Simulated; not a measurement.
in.yaml

```yaml
crystal:
  periodic: [false, false, false]
  atoms:
    - {symbol: As, position_ang: [0.000000, 0.000000, 0.000000]}
    - {symbol: Mg, position_ang: [0.000000, 0.000000, 2.827000]}
basis:
  gaussian: {orbitals: cc-pVDZ, point_charges: [{charge: 1.00, position_ang: [4.452, 0.778, -0.486]}]}
magnetization: {spin_polarized: false, initial_magnetization: 1}
hamiltonian: {pseudopotentials: {relativity: none}}
correlation: {active_space: {ras: {orbitals: [3, 1, 22], electrons: 7, max_holes: 3, max_particles: 3}, fixed_orbitals: true}}
output: {forces: true}
```

```sh
$ dft run in.yaml --threads 1 --pin off --events-out ev --progress --plain --max-ram 2393MiB
```

Output:

```
493 factors; integrals over basis functions are off by at most 9.9e-4 eV
mean field evaluation 1: about -66224.5167 eV, gradient 1.0e1 eV
mean field evaluation 2: about -66224.5213 eV, gradient 1.0e1 eV
mean field evaluation 4: about -66225.2576 eV, gradient 1.0e0 eV
mean field evaluation 8: about -66225.2866 eV, gradient 8.3e-2 eV
mean field evaluation 16: about -66225.2602 eV, gradient 1.1e0 eV
mean field evaluation 32: about -66224.2344 eV, gradient 6.1e0 eV
mean field evaluation 64: about -66224.4684 eV, gradient 1.8e0 eV
mean field evaluation 96: about -66225.2867 eV, gradient 3.0e-6 eV
mean field -66225.28667121 eV, -2433.7343960553 hartree, gradient 1.9e-6 eV, S^2 0.750000; 13 other end points of the search recorded, 0 dependent functions left out
reference -66225.28667121 eV, -2433.7343960553 hartree; 23, 22 occupied and 22, 23 virtual orbitals, 493 factors
state -66228.89005258 eV, -2433.8668178783 hartree
the calculation of the forces begins
Total energy: -66228.89005258 eV, -2433.8668178783 hartree
Atom 0 at     0.000000     0.000000     0.000000 Å, force     0.340188     0.059449     1.376004 eV/Å
Atom 1 at     0.000000     0.000000     2.827000 Å, force    -0.055249    -0.009655    -1.372026 eV/Å
Dipole moment:    -0.463897    -0.081067     1.172640 e Å
```

Natural occupations: 1.9604 1.9267 1.7618 0.9891 0.2193 0.0402 0.0179 0.0168 0.0114 0.0106 0.0100 0.0081 0.0065 0.0052 0.0043 0.0035 0.0024 0.0015 0.0011 0.0009 0.0007 0.0005 0.0005 0.0003.

Forces (eV/Å):
```
As   0.340  0.059  1.376
Mg  -0.055 -0.010 -1.372
```

Ran on 1 thread of Arm Neoverse V2, shared host: 14 s wall, 0.2 GiB peak host memory.
